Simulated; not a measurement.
A barrier at the coupled-cluster level

Start structure (C3H5NO, closed shell), relaxed at PBE0-D4/def2-TZVP:

| atom | x (Å) | y (Å) | z (Å) |
| --- | --- | --- | --- |
| H1 | -1.2752 | -1.6548 | 1.6939 |
| O2 | -0.8110 | -0.8066 | 1.6872 |
| C3 | -0.3717 | -0.6318 | 0.4270 |
| C4 | 0.3655 | 0.6402 | 0.3006 |
| C5 | 0.6743 | 1.2091 | -0.8559 |
| N6 | -0.6150 | -1.5133 | -0.4471 |
| H7 | 0.6348 | 1.1134 | 1.2390 |
| H8 | 1.2173 | 2.1452 | -0.8924 |
| H9 | 0.3901 | 0.7710 | -1.8073 |
| H10 | -0.2090 | -1.2722 | -1.3451 |

The step: C₃H₅NO (C=CC(=N)O) → C₃H₅NO (C=CC(N)=O); bonds formed: H1–N6; bonds broken: H1–O2. Program: an electronic-structure code. Basis: def2-TZVPP and def2-QZVPP. Cores are frozen in the correlated methods. Extrapolation: Hartree–Fock as exp(−7.88 √X), correlation as X^−2.97. Energies below are by CCSD(T) at an estimated basis limit (MP2 extrapolated from triple and quadruple zeta, plus CCSD(T) − MP2 in triple zeta).

(1) What are the electronic barrier and the energy of the step, from the start structure to the end structure? (An estimate is asked for; the value comes from the calculation.)

T1 diagnostic: at most 0.019. The restricted Hartree–Fock reference is unstable towards an unrestricted one at one or more of these structures.

Answers

(1) Computed: Barrier 1.498 eV; step energy -0.458 eV (downhill); reverse barrier, their difference, 1.956 eV. Barrier and step energy count from the start structure, the reverse barrier from the end structure.

The saddle point: One imaginary mode of 1924i cm⁻¹.
| pair | start (Å) | saddle (Å) | end (Å) |
| --- | --- | --- | --- |
| H1–N6 | 2.24 | 1.32 | 1.01 |
| H1–O2 | 0.97 | 1.31 | 2.48 |

Zero-point energy (harmonic, PBE0-D4): ZPE is 2.169 eV at the start and 2.017 eV at the saddle, so the barrier goes from 1.498 to 1.346 eV.

For scale, one of the runs: CCSD(T)/def2-TZVPP, 225 basis functions, launched by `dft run in.yaml --threads 4 --pin off --events-out ev --progress --plain --max-ram 9574MiB`. Hardware: 4 CPU threads of an Arm Neoverse V2, shared host. Wall time 91 s; peak host memory 3.9 GiB.
